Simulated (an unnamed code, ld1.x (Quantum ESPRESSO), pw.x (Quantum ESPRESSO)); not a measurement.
# Equation-of-state test of one RRKJ potential (Cm)

ld1.x (Quantum ESPRESSO) 7.5 input, shortened:

```
&input
   title='Cm', zed=96., rel=1, dft='PBE', iswitch=3,
   config='[Rn] 5f7 6d1 7s2 7p0'
 /
 &inputp
   pseudotype=2, tm=.false., rho0=0.02, lloc=0,
   nlcc=.false.
 /
4
7P  2  1   0.00   0.00  3.70  3.70  0.0
6D  3  2   1.00   0.00  3.75  3.75  0.0
5F  4  3   7.00   0.00  1.65  1.65  0.0
7S  1  0   2.00   0.00  2.80  2.80  0.0
 &test
   configts(1)='5f7 6d1 7s2 7p0'
 /
```

Crystal test: fcc Cm in pw.x 7.5, no spin, 12³ k-points, Fermi–Dirac smearing 0.01 Ry, cutoffs 135/540 Ry. The reference is all-electron LAPW (unnamed code) with the same functional, mesh and smearing; V0 and B0 come from Birch–Murnaghan fits to the pressures at five volumes. Errors are pseudo minus all-electron; Δ is the rms difference of the E(V) curves that follow from these fits, minima aligned, over ±6 % about the mean V0. Mesh and smearing are coarse, so the numbers serve the comparison and aren't converged zero-temperature values; the lattice is a test structure that the element need not adopt. Spin polarisation and strong correlation are left out, which matters for this element.

```
V (Å³/atom)  P all-electron (GPa)  P pseudo (GPa)
     28.474                -12.41          -10.47
     29.224                -12.18          -10.54
     29.973                -11.93          -10.56
     30.722                -11.68          -10.53
     31.472                -11.41          -10.47
```

The all-electron pressure does not pass through zero within these volumes, so pressures are compared.

Pseudopotential: mean pressure error (GPa): +1.41. The largest radius (3.75 bohr) exceeds half the bond length (3.29 bohr), so the spheres overlap, which is one possible source of error among others.

Task: At the middle volume, how do free energy and pressure move when the wave cutoff is lowered (ecutrho kept at four times it)?

Result:

| cutoff (Ry) | shift of F (meV/atom) | shift of P (GPa) |
| --- | --- | --- |
| 61 | +3571.1 | -154.65 |
| 81 | +47.3 | -0.62 |
| 108 | +5.2 | -0.31 |

The run at the middle volume (72 k-points, 12 iterations) took about 43 s on one core of a shared host (Intel(R) Xeon(R) 6975P-C, 192 threads, 378 GiB, load 63).
